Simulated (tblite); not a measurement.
Compound: C4H11P2 (charge -1).
Bonds: C1–C2, C2–C3, C2–C4, C2–P5, P5–P6. Hydrogens: H7, H8, H9 on C1; H10, H11, H12 on C3; H13, H14, H15 on C4; H16, H17 on P6.

Computed geometry: GFN2-xTB, gas phase.

Problem. What internal coordinates does the optimisation give?

Solution. 
| bond | length (pm) |
| --- | --- |
| C1–C2, C2–C3, C2–C4 | 152.8 |
| C2–P5 | 190.7 |
| P5–P6 | 210.3 |
| C1–H7 and 8 like bonds | 109.1 |
| P6–H16 | 139.3 |
| P6–H17 | 140.6 |

Bonds in one row agree within 1 pm and their mean is given. A selection of angles:
| angle | degrees |
| --- | --- |
| C2–C1–H7 | 110.8 |
| C2–C1–H8 | 109.6 |
| H7–C1–H8 | 109.1 |
| H8–C1–H9 | 108.2 |
| C1–C2–C3 | 109.0 |
| C1–C2–P5 | 111.7 |
| C3–C2–P5 | 106.6 |
| C2–P5–P6 | 97.4 |
| P5–P6–H16 | 98.2 |
| P5–P6–H17 | 102.9 |
| H16–P6–H17 | 89.3 |

Torsions: C1–C2–P5–P6 -61° (synclinal). The mirror-image conformer, all signs reversed, is as good.

Of the pairs four or more bonds apart, P6···H13 is among the closest relative to their van der Waals radii: 2.74 Å, 91 % of the sum of Bondi's values. All 3 C–C bonds measure 1.528 to 1.529 Å. P6 (three-coordinate phosphorus) is pyramidal (angles 102.9°, 98.2° and 89.3°, sum 290.5°, 0.79 Å off the plane of its three neighbours).

Its GFN2-xTB frequencies are all real (lowest 72 cm⁻¹). Torsions: C2–P5–P6–H 148° and -121°.
